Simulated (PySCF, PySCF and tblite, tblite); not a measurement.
# 1,3‐propanediol (C₃H₈O₂): conformers and averaged spectra, part 2 of 4

PySCF and tblite. Atoms count from 0.

## Step 5: GFN2-xTB relaxation, conformer 10

What the job is given:

```
{"job": {"xc": "GFN2-xTB", "basis": "xTB", "kind": "relax"}, "charge": 0, "multiplicity": 1}
O      1.932300    -0.576000    -0.074800
C      1.091200     0.556100     0.185400
C     -0.129500     0.098400     0.969500
C     -1.087300    -0.711700     0.091700
O     -1.708300     0.109100    -0.869000
H      2.640900    -0.262700    -0.649200
H      1.676100     1.261800     0.793300
H      0.834500     1.038600    -0.746000
H      0.175200    -0.510400     1.824400
H     -0.666400     0.987700     1.345200
H     -1.878400    -1.168000     0.712400
H     -0.567000    -1.532200    -0.415200
H     -2.317700     0.710000    -0.395600
```

The program printed:

```text
step      E/eV     max force
  0    -506.43246    1.159
  1    -506.45938    0.362
  2    -506.46745    0.301
  3    -506.47988    0.345
  4    -506.48502    0.225
  5    -506.48869    0.158
  6    -506.49180    0.124
  7    -506.49439    0.141
  8    -506.49567    0.077
  9    -506.49636    0.068
 10    -506.49706    0.092
 11    -506.49789    0.122
 12    -506.49860    0.091
 13    -506.49907    0.052
 14    -506.49945    0.047
 15    -506.49985    0.063
 16    -506.50023    0.063
 17    -506.50049    0.049
 18    -506.50066    0.034
 19    -506.50066    0.034
 20    -506.50074    0.031
 21    -506.50102    0.031
 22    -506.50110    0.029
 23    -506.50123    0.026
 24    -506.50134    0.027
 25    -506.50147    0.028
 26    -506.50157    0.023
 27    -506.50166    0.023
 28    -506.50175    0.024
 29    -506.50185    0.026
 30    -506.50196    0.026
 31    -506.50207    0.029
 32    -506.50218    0.031
 33    -506.50228    0.026
 34    -506.50237    0.021
 35    -506.50244    0.024
 36    -506.50250    0.022
 37    -506.50255    0.026
 38    -506.50262    0.028
 39    -506.50268    0.021
 40    -506.50273    0.016
 41    -506.50276    0.014
 42    -506.50277    0.015
 43    -506.50279    0.015
 44    -506.50283    0.019
 45    -506.50286    0.022
 46    -506.50290    0.014
 47    -506.50292    0.013
 48    -506.50294    0.013
 49    -506.50297    0.019
 50    -506.50300    0.018
 51    -506.50302    0.011
 52    -506.50303    0.008
 53    -506.50304    0.012
 54    -506.50306    0.017
 55    -506.50308    0.017
 56    -506.50310    0.009
 57    -506.50311    0.009
 58    -506.50312    0.011
 59    -506.50314    0.016
 60    -506.50315    0.012
 61    -506.50316    0.005
 62    -506.50316    0.004
 63    -506.50317    0.005
 64    -506.50317    0.005
 65    -506.50317    0.003
```

Gain 0.071 eV; displacement 0.07 Å root mean square.

## Step 6: Shieldings, conformer 1: PBE0/pcSseg-1

What the job is given:

```
{"job": {"xc": "PBE0", "basis": "pcSseg-1", "kind": "nmr", "pop": true}, "charge": 0, "multiplicity": 1}
O     -1.298126     1.228891    -0.287183
C     -1.109306    -0.142575    -0.569351
C     -0.025054    -0.786369     0.298203
C      1.348801    -0.151236     0.053372
O      1.411974     1.186700     0.472748
H     -1.582466     1.318832     0.630076
H     -2.054992    -0.689205    -0.449042
H     -0.820874    -0.182010    -1.622915
H     -0.285906    -0.671118     1.353575
H      0.024912    -1.851030     0.069503
H      1.597062    -0.232373    -1.016281
H      2.113843    -0.683197     0.625183
H      0.675745     1.655178     0.050109
```

The program printed:

```text
coarse grid: 10392 points
cycle   1  E = -269.0684844796  dE =  5.157e-01  |g| = 7.995e-01  |ddm| = 2.920e+00
cycle   2  E = -268.9740363815  dE =  9.445e-02  |g| = 1.094e+00  |ddm| = 1.372e+00
cycle   3  E = -269.1828403584  dE = -2.088e-01  |g| = 7.668e-02  |ddm| = 8.764e-01
cycle   4  E = -269.1838885990  dE = -1.048e-03  |g| = 3.076e-02  |ddm| = 7.503e-02
cycle   5  E = -269.1841118918  dE = -2.233e-04  |g| = 6.243e-03  |ddm| = 2.779e-02
cycle   6  E = -269.1841202262  dE = -8.334e-06  |g| = 6.623e-04  |ddm| = 5.467e-03
final grid: 99016 points
cycle   7  E = -269.2352168502  dE = -3.016e-05  |g| = 1.080e-02  |ddm| = 2.234e-02
cycle   8  E = -269.2351964536  dE =  2.040e-05  |g| = 1.510e-02  |ddm| = 1.584e-02
cycle   9  E = -269.2352394115  dE = -4.296e-05  |g| = 8.478e-04  |ddm| = 9.400e-03
cycle  10  E = -269.2352395555  dE = -1.440e-07  |g| = 1.859e-04  |ddm| = 7.936e-04
cycle  11  E = -269.2352395629  dE = -7.385e-09  |g| = 2.735e-05  |ddm| = 1.613e-04
cycle  12  E = -269.2352395630  dE = -1.336e-10  |g| = 1.265e-05  |ddm| = 3.450e-05
converged SCF energy = -269.2352395630

GIAO shielding tensors (ppm)
atom      isotropic    diamagn.    paramagn.     s11        s22        s33       span
  0 O      286.991     389.875    -102.884    243.600    282.257    335.117     91.518
  1 C      115.883     243.084    -127.201     87.231    112.101    148.318     61.087
  2 C      146.361     250.281    -103.920    133.411    150.857    154.813     21.402
  3 C      116.945     242.345    -125.400     93.143    110.126    147.564     54.421
  4 O      289.093     390.620    -101.527    256.254    284.357    326.667     70.413
  5 H       31.518      32.418      -0.899     24.097     28.621     41.838     17.741
  6 H       27.277      29.076      -1.799     21.987     27.168     32.675     10.688
  7 H       27.758      29.559      -1.801     23.869     27.258     32.146      8.278
  8 H       30.053      31.542      -1.488     27.100     28.815     34.244      7.144
  9 H       30.438      31.003      -0.565     26.728     28.250     36.337      9.609
 10 H       27.505      29.594      -2.089     23.189     26.958     32.368      9.179
 11 H       27.608      28.631      -1.023     23.033     27.269     32.522      9.489
 12 H       28.972      32.387      -3.415     18.271     27.539     41.106     22.835
```

Run time: 9 s. Hardware: 1 thread of Intel Xeon Platinum 8375C at 2.90GHz, shared host; peak memory 0.6 GiB.

This run: HOMO -7.43 eV, LUMO 1.16 eV; dipole 2.59 D.

## Step 7: Single-point energy, conformer 1: B3LYP/def2-TZVP

Changed since step 6:

```diff
@@ -1,2 +1,2 @@
-{"job": {"xc": "PBE0", "basis": "pcSseg-1", "kind": "nmr", "pop": true}, "charge": 0, "multiplicity": 1}
+{"job": {"xc": "B3LYP", "basis": "def2-TZVP", "kind": "sp"}, "charge": 0, "multiplicity": 1}
 O     -1.298126     1.228891    -0.287183
```

The program printed:

```text
coarse grid: 10392 points
cycle   1  E = -269.5382447420  dE =  5.070e-01  |g| = 9.175e-01  |ddm| = 2.452e+00
cycle   2  E = -269.3149669564  dE =  2.233e-01  |g| = 1.448e+00  |ddm| = 2.410e+00
cycle   3  E = -269.6863556171  dE = -3.714e-01  |g| = 1.050e-01  |ddm| = 1.784e+00
cycle   4  E = -269.6882440851  dE = -1.888e-03  |g| = 4.647e-02  |ddm| = 1.077e-01
cycle   5  E = -269.6887412805  dE = -4.972e-04  |g| = 1.057e-02  |ddm| = 4.183e-02
cycle   6  E = -269.6887652834  dE = -2.400e-05  |g| = 1.587e-03  |ddm| = 1.414e-02
cycle   7  E = -269.6887656711  dE = -3.878e-07  |g| = 8.663e-04  |ddm| = 1.985e-03
final grid: 99016 points
cycle   8  E = -269.6850781769  dE = -7.850e-05  |g| = 5.948e-03  |ddm| = 5.378e-02
cycle   9  E = -269.6850733050  dE =  4.872e-06  |g| = 7.572e-03  |ddm| = 1.005e-02
cycle  10  E = -269.6850860314  dE = -1.273e-05  |g| = 9.114e-04  |ddm| = 5.606e-03
cycle  11  E = -269.6850861431  dE = -1.118e-07  |g| = 3.933e-04  |ddm| = 8.623e-04
cycle  12  E = -269.6850861708  dE = -2.769e-08  |g| = 6.537e-05  |ddm| = 3.520e-04
cycle  13  E = -269.6850861717  dE = -8.390e-10  |g| = 1.413e-05  |ddm| = 8.222e-05
converged SCF energy = -269.6850861717
```

Wall time 7.6 s (1 thread of Intel Xeon Platinum 8375C at 2.90GHz, shared host); peak memory 0.72 GiB.

This run: HOMO -7.26 eV, LUMO 0.47 eV; dipole 2.51 D.

## Step 8: Shieldings, conformer 2: PBE0/pcSseg-1

What the job is given:

```
{"job": {"xc": "PBE0", "basis": "pcSseg-1", "kind": "nmr", "pop": false}, "charge": 0, "multiplicity": 1}
O      1.882414    -0.560966    -0.314283
C      1.244307     0.396883     0.487332
C     -0.180584    -0.009477     0.873032
C     -1.145949     0.102722    -0.305373
O     -0.742068    -0.791566    -1.327321
H      1.238044    -0.852524    -0.975166
H      1.859959     0.501095     1.385262
H      1.217514     1.372076    -0.026513
H     -0.166096    -1.042553     1.223592
H     -0.540341     0.632168     1.677736
H     -1.144715     1.134785    -0.685959
H     -2.163714    -0.140775     0.029918
H     -1.363160    -0.741382    -2.059984
```

The program printed:

```text
coarse grid: 10392 points
cycle   1  E = -269.0669446484  dE =  5.182e-01  |g| = 8.027e-01  |ddm| = 2.925e+00
cycle   2  E = -268.9680120542  dE =  9.893e-02  |g| = 1.106e+00  |ddm| = 1.412e+00
cycle   3  E = -269.1827386855  dE = -2.147e-01  |g| = 6.779e-02  |ddm| = 9.048e-01
cycle   4  E = -269.1835084162  dE = -7.697e-04  |g| = 3.005e-02  |ddm| = 6.754e-02
cycle   5  E = -269.1837212574  dE = -2.128e-04  |g| = 5.966e-03  |ddm| = 2.706e-02
cycle   6  E = -269.1837289066  dE = -7.649e-06  |g| = 8.718e-04  |ddm| = 5.077e-03
final grid: 99016 points
cycle   7  E = -269.2345457508  dE = -2.657e-05  |g| = 1.081e-02  |ddm| = 1.995e-02
cycle   8  E = -269.2345262620  dE =  1.949e-05  |g| = 1.495e-02  |ddm| = 1.574e-02
cycle   9  E = -269.2345683895  dE = -4.213e-05  |g| = 8.185e-04  |ddm| = 9.357e-03
cycle  10  E = -269.2345685247  dE = -1.352e-07  |g| = 1.749e-04  |ddm| = 7.705e-04
cycle  11  E = -269.2345685310  dE = -6.361e-09  |g| = 2.463e-05  |ddm| = 1.492e-04
cycle  12  E = -269.2345685311  dE = -1.181e-10  |g| = 7.965e-06  |ddm| = 2.846e-05
converged SCF energy = -269.2345685311

GIAO shielding tensors (ppm)
atom      isotropic    diamagn.    paramagn.     s11        s22        s33       span
  0 O      289.325     390.135    -100.810    250.486    280.155    337.333     86.846
  1 C      117.100     242.267    -125.167     95.241    108.711    147.348     52.108
  2 C      149.474     248.387     -98.913    137.127    152.838    158.459     21.332
  3 C      115.227     243.142    -127.915     92.933    105.649    147.099     54.166
  4 O      305.439     389.515     -84.075    262.572    270.846    382.900    120.327
  5 H       29.145      32.198      -3.053     17.860     27.789     41.785     23.925
  6 H       27.618      28.393      -0.774     23.142     27.223     32.490      9.348
  7 H       27.544      29.537      -1.993     23.477     26.972     32.184      8.707
  8 H       29.631      30.181      -0.550     26.573     28.133     34.186      7.612
  9 H       30.420      30.296       0.124     26.287     28.419     36.553     10.265
 10 H       27.574      30.107      -2.533     23.435     26.928     32.358      8.923
 11 H       27.294      29.043      -1.749     22.349     27.083     32.451     10.102
 12 H       30.930      30.948      -0.018     21.257     26.648     44.885     23.628
```

Wall time 7.3 s (1 thread of Intel Xeon Platinum 8375C at 2.90GHz, shared host); peak memory 0.62 GiB.

Key values: HOMO -7.28 eV, LUMO 1.05 eV; dipole 3.63 D.

## Step 9: Single-point energy, conformer 2: B3LYP/def2-TZVP

Changed since step 8:

```diff
@@ -1,2 +1,2 @@
-{"job": {"xc": "PBE0", "basis": "pcSseg-1", "kind": "nmr", "pop": false}, "charge": 0, "multiplicity": 1}
+{"job": {"xc": "B3LYP", "basis": "def2-TZVP", "kind": "sp"}, "charge": 0, "multiplicity": 1}
 O      1.882414    -0.560966    -0.314283
```

The program printed:

```text
coarse grid: 10392 points
cycle   1  E = -269.5373859732  dE =  5.089e-01  |g| = 9.210e-01  |ddm| = 2.445e+00
cycle   2  E = -269.2997440229  dE =  2.376e-01  |g| = 1.473e+00  |ddm| = 2.499e+00
cycle   3  E = -269.6871800370  dE = -3.874e-01  |g| = 9.513e-02  |ddm| = 1.899e+00
cycle   4  E = -269.6886412695  dE = -1.461e-03  |g| = 4.604e-02  |ddm| = 1.007e-01
cycle   5  E = -269.6891307648  dE = -4.895e-04  |g| = 1.020e-02  |ddm| = 4.071e-02
cycle   6  E = -269.6891532885  dE = -2.252e-05  |g| = 1.759e-03  |ddm| = 1.303e-02
cycle   7  E = -269.6891537442  dE = -4.556e-07  |g| = 9.469e-04  |ddm| = 2.251e-03
final grid: 99016 points
cycle   8  E = -269.6852327838  dE = -7.254e-05  |g| = 5.869e-03  |ddm| = 5.261e-02
cycle   9  E = -269.6852282245  dE =  4.559e-06  |g| = 7.386e-03  |ddm| = 1.039e-02
cycle  10  E = -269.6852405663  dE = -1.234e-05  |g| = 7.608e-04  |ddm| = 5.610e-03
cycle  11  E = -269.6852406364  dE = -7.016e-08  |g| = 3.796e-04  |ddm| = 8.136e-04
cycle  12  E = -269.6852406615  dE = -2.503e-08  |g| = 6.640e-05  |ddm| = 3.603e-04
cycle  13  E = -269.6852406623  dE = -8.480e-10  |g| = 1.091e-05  |ddm| = 8.061e-05
converged SCF energy = -269.6852406623
```

Wall time 7.9 s (1 thread of Intel Xeon Platinum 8375C at 2.90GHz, shared host); peak memory 0.75 GiB.

This run: HOMO -7.13 eV, LUMO 0.33 eV; dipole 3.51 D.

## Step 10: Shieldings, conformer 3: PBE0/pcSseg-1

What the job is given:

```
{"job": {"xc": "PBE0", "basis": "pcSseg-1", "kind": "nmr", "pop": false}, "charge": 0, "multiplicity": 1}
O      1.926726     0.717920     0.099697
C      1.204497    -0.440597    -0.232612
C     -0.069695    -0.620464     0.603283
C     -1.085388     0.502123     0.366049
O     -1.422101     0.669387    -0.991250
H      1.400255     1.483801    -0.155277
H      0.941990    -0.436431    -1.299772
H      1.883042    -1.276306    -0.045161
H     -0.517905    -1.582802     0.344204
H      0.190861    -0.633475     1.662135
H     -0.672131     1.463072     0.683841
H     -1.986159     0.308187     0.966472
H     -1.798382    -0.153928    -1.321619
```

The program printed:

```text
coarse grid: 10392 points
cycle   1  E = -269.0604718000  dE =  5.119e-01  |g| = 8.131e-01  |ddm| = 2.928e+00
cycle   2  E = -268.9544568595  dE =  1.060e-01  |g| = 1.133e+00  |ddm| = 1.498e+00
cycle   3  E = -269.1793428818  dE = -2.249e-01  |g| = 7.852e-02  |ddm| = 9.741e-01
cycle   4  E = -269.1804142925  dE = -1.071e-03  |g| = 3.320e-02  |ddm| = 7.654e-02
cycle   5  E = -269.1806763154  dE = -2.620e-04  |g| = 5.629e-03  |ddm| = 2.957e-02
cycle   6  E = -269.1806830021  dE = -6.687e-06  |g| = 6.283e-04  |ddm| = 4.754e-03
final grid: 99016 points
cycle   7  E = -269.2312287087  dE = -3.138e-05  |g| = 1.108e-02  |ddm| = 2.339e-02
cycle   8  E = -269.2312060659  dE =  2.264e-05  |g| = 1.572e-02  |ddm| = 1.719e-02
cycle   9  E = -269.2312524129  dE = -4.635e-05  |g| = 8.891e-04  |ddm| = 1.030e-02
cycle  10  E = -269.2312525701  dE = -1.572e-07  |g| = 1.964e-04  |ddm| = 8.347e-04
cycle  11  E = -269.2312525784  dE = -8.250e-09  |g| = 2.650e-05  |ddm| = 1.735e-04
cycle  12  E = -269.2312525785  dE = -1.352e-10  |g| = 5.490e-06  |ddm| = 2.919e-05
converged SCF energy = -269.2312525785

GIAO shielding tensors (ppm)
atom      isotropic    diamagn.    paramagn.     s11        s22        s33       span
  0 O      309.467     388.735     -79.267    287.753    308.811    331.839     44.086
  1 C      126.370     243.602    -117.231     95.357    112.786    170.967     75.610
  2 C      146.278     250.190    -103.912    141.687    143.243    153.905     12.218
  3 C      125.605     243.390    -117.785     92.860    111.593    172.361     79.502
  4 O      304.656     389.451     -84.795    248.836    289.006    376.126    127.289
  5 H       30.763      32.489      -1.726     20.930     29.853     41.507     20.577
  6 H       27.317      30.159      -2.842     23.084     27.247     31.619      8.534
  7 H       27.944      28.892      -0.947     22.847     27.899     33.087     10.240
  8 H       30.509      31.875      -1.366     26.648     29.024     35.856      9.208
  9 H       30.034      30.891      -0.857     26.408     28.117     35.577      9.169
 10 H       27.879      30.117      -2.238     24.219     27.573     31.845      7.625
 11 H       27.573      29.118      -1.545     22.218     27.299     33.203     10.984
 12 H       32.195      32.390      -0.195     23.701     28.886     43.998     20.297
```

It took 7.3 s on 1 thread of Intel Xeon Platinum 8375C at 2.90GHz, shared host; peak memory 0.62 GiB.

In short: HOMO -7.62 eV, LUMO 1.03 eV; dipole 2.29 D.

## Step 11: Single-point energy, conformer 3: B3LYP/def2-TZVP

Changed since step 10:

```diff
@@ -1,2 +1,2 @@
-{"job": {"xc": "PBE0", "basis": "pcSseg-1", "kind": "nmr", "pop": false}, "charge": 0, "multiplicity": 1}
+{"job": {"xc": "B3LYP", "basis": "def2-TZVP", "kind": "sp"}, "charge": 0, "multiplicity": 1}
 O      1.926726     0.717920     0.099697
```

The program printed:

```text
coarse grid: 10392 points
cycle   1  E = -269.5306624832  dE =  5.038e-01  |g| = 9.288e-01  |ddm| = 2.452e+00
cycle   2  E = -269.2796846197  dE =  2.510e-01  |g| = 1.505e+00  |ddm| = 2.714e+00
cycle   3  E = -269.6837900339  dE = -4.041e-01  |g| = 1.067e-01  |ddm| = 2.038e+00
cycle   4  E = -269.6856323427  dE = -1.842e-03  |g| = 5.097e-02  |ddm| = 1.035e-01
cycle   5  E = -269.6862385252  dE = -6.062e-04  |g| = 9.311e-03  |ddm| = 4.571e-02
cycle   6  E = -269.6862569358  dE = -1.841e-05  |g| = 1.209e-03  |ddm| = 1.274e-02
cycle   7  E = -269.6862571749  dE = -2.391e-07  |g| = 6.922e-04  |ddm| = 2.106e-03
final grid: 99016 points
cycle   8  E = -269.6822967166  dE = -8.062e-05  |g| = 6.160e-03  |ddm| = 6.209e-02
cycle   9  E = -269.6822910620  dE =  5.655e-06  |g| = 8.006e-03  |ddm| = 9.980e-03
cycle  10  E = -269.6823050987  dE = -1.404e-05  |g| = 9.866e-04  |ddm| = 5.898e-03
cycle  11  E = -269.6823052353  dE = -1.365e-07  |g| = 3.852e-04  |ddm| = 1.016e-03
cycle  12  E = -269.6823052624  dE = -2.709e-08  |g| = 6.575e-05  |ddm| = 4.095e-04
cycle  13  E = -269.6823052633  dE = -8.839e-10  |g| = 1.005e-05  |ddm| = 9.517e-05
converged SCF energy = -269.6823052633
```

Wall time 7.6 s (1 thread of Intel Xeon Platinum 8375C at 2.90GHz, shared host); peak memory 0.75 GiB.

Key values: HOMO -7.45 eV, LUMO 0.35 eV; dipole 2.24 D.

## Step 12: Shieldings, conformer 4: PBE0/pcSseg-1

What the job is given:

```
{"job": {"xc": "PBE0", "basis": "pcSseg-1", "kind": "nmr", "pop": false}, "charge": 0, "multiplicity": 1}
O     -1.813399     0.933595     0.237729
C     -1.339993    -0.251600    -0.355047
C      0.073749    -0.623002     0.095077
C      1.089644     0.449995    -0.305292
O      2.402844     0.134257     0.091854
H     -1.818692     0.822000     1.195336
H     -2.023109    -1.086667    -0.140726
H     -1.352563    -0.061513    -1.430353
H      0.087060    -0.746927     1.183891
H      0.355165    -1.575658    -0.355744
H      0.779363     1.420029     0.107286
H      1.127472     0.536518    -1.393196
H      2.428071     0.049459     1.051456
```

The program printed:

```text
coarse grid: 10392 points
cycle   1  E = -269.0569282957  dE =  5.130e-01  |g| = 8.188e-01  |ddm| = 2.922e+00
cycle   2  E = -268.9560146815  dE =  1.009e-01  |g| = 1.128e+00  |ddm| = 1.433e+00
cycle   3  E = -269.1774071949  dE = -2.214e-01  |g| = 7.961e-02  |ddm| = 9.120e-01
cycle   4  E = -269.1785125331  dE = -1.105e-03  |g| = 3.351e-02  |ddm| = 7.753e-02
cycle   5  E = -269.1787802394  dE = -2.677e-04  |g| = 5.052e-03  |ddm| = 2.954e-02
cycle   6  E = -269.1787855059  dE = -5.266e-06  |g| = 7.822e-04  |ddm| = 4.472e-03
final grid: 99016 points
cycle   7  E = -269.2293551005  dE = -2.722e-05  |g| = 1.080e-02  |ddm| = 1.936e-02
cycle   8  E = -269.2293335306  dE =  2.157e-05  |g| = 1.528e-02  |ddm| = 1.660e-02
cycle   9  E = -269.2293780832  dE = -4.455e-05  |g| = 9.021e-04  |ddm| = 9.912e-03
cycle  10  E = -269.2293782445  dE = -1.612e-07  |g| = 1.703e-04  |ddm| = 7.936e-04
cycle  11  E = -269.2293782506  dE = -6.178e-09  |g| = 2.492e-05  |ddm| = 1.541e-04
cycle  12  E = -269.2293782508  dE = -1.299e-10  |g| = 6.907e-06  |ddm| = 2.987e-05
converged SCF energy = -269.2293782508

GIAO shielding tensors (ppm)
atom      isotropic    diamagn.    paramagn.     s11        s22        s33       span
  0 O      295.774     388.996     -93.222    240.685    281.731    364.905    124.221
  1 C      122.035     242.989    -120.954     92.994    112.884    160.228     67.234
  2 C      141.994     250.131    -108.138    128.497    135.329    162.156     33.659
  3 C      120.371     244.564    -124.192     87.811    108.937    164.367     76.556
  4 O      298.529     386.435     -87.905    249.447    290.451    355.690    106.243
  5 H       32.175      32.423      -0.248     24.006     29.429     43.090     19.084
  6 H       27.515      29.002      -1.488     22.184     27.522     32.839     10.655
  7 H       28.067      29.277      -1.209     23.897     27.942     32.362      8.465
  8 H       30.515      32.758      -2.243     27.833     30.061     33.650      5.816
  9 H       29.863      31.270      -1.407     26.839     28.436     34.314      7.475
 10 H       27.225      30.435      -3.210     21.764     28.534     31.377      9.613
 11 H       27.980      29.633      -1.653     23.512     28.872     31.557      8.045
 12 H       32.028      31.850       0.178     23.217     29.788     43.078     19.862
```

Run time: 7.1 s. Hardware: 1 thread of Intel Xeon Platinum 8375C at 2.90GHz, shared host; peak memory 0.61 GiB.

This run: HOMO -7.43 eV, LUMO 1.14 eV; dipole 2.38 D.

## Step 13: Single-point energy, conformer 4: B3LYP/def2-TZVP

Changed since step 12:

```diff
@@ -1,2 +1,2 @@
-{"job": {"xc": "PBE0", "basis": "pcSseg-1", "kind": "nmr", "pop": false}, "charge": 0, "multiplicity": 1}
+{"job": {"xc": "B3LYP", "basis": "def2-TZVP", "kind": "sp"}, "charge": 0, "multiplicity": 1}
 O     -1.813399     0.933595     0.237729
```

The program printed:

```text
coarse grid: 10392 points
cycle   1  E = -269.5277978780  dE =  5.052e-01  |g| = 9.339e-01  |ddm| = 2.450e+00
cycle   2  E = -269.2836279272  dE =  2.442e-01  |g| = 1.500e+00  |ddm| = 2.732e+00
cycle   3  E = -269.6828327945  dE = -3.992e-01  |g| = 1.064e-01  |ddm| = 2.039e+00
cycle   4  E = -269.6846118286  dE = -1.779e-03  |g| = 5.245e-02  |ddm| = 1.086e-01
cycle   5  E = -269.6852624162  dE = -6.506e-04  |g| = 7.779e-03  |ddm| = 4.314e-02
cycle   6  E = -269.6852746808  dE = -1.226e-05  |g| = 1.124e-03  |ddm| = 1.048e-02
cycle   7  E = -269.6852749313  dE = -2.505e-07  |g| = 5.135e-04  |ddm| = 2.325e-03
final grid: 99016 points
cycle   8  E = -269.6811463834  dE = -6.856e-05  |g| = 6.120e-03  |ddm| = 5.092e-02
cycle   9  E = -269.6811411740  dE =  5.209e-06  |g| = 7.736e-03  |ddm| = 1.076e-02
cycle  10  E = -269.6811549841  dE = -1.381e-05  |g| = 8.849e-04  |ddm| = 5.852e-03
cycle  11  E = -269.6811550919  dE = -1.077e-07  |g| = 3.977e-04  |ddm| = 1.006e-03
cycle  12  E = -269.6811551189  dE = -2.710e-08  |g| = 4.416e-05  |ddm| = 3.817e-04
cycle  13  E = -269.6811551193  dE = -3.644e-10  |g| = 9.434e-06  |ddm| = 5.272e-05
converged SCF energy = -269.6811551193
```

Run time: 7.1 s. Hardware: 1 thread of Intel Xeon Platinum 8375C at 2.90GHz, shared host; peak memory 0.74 GiB.

Key values: HOMO -7.26 eV, LUMO 0.43 eV; dipole 2.34 D.

(Part 2 of 4 ends here.)
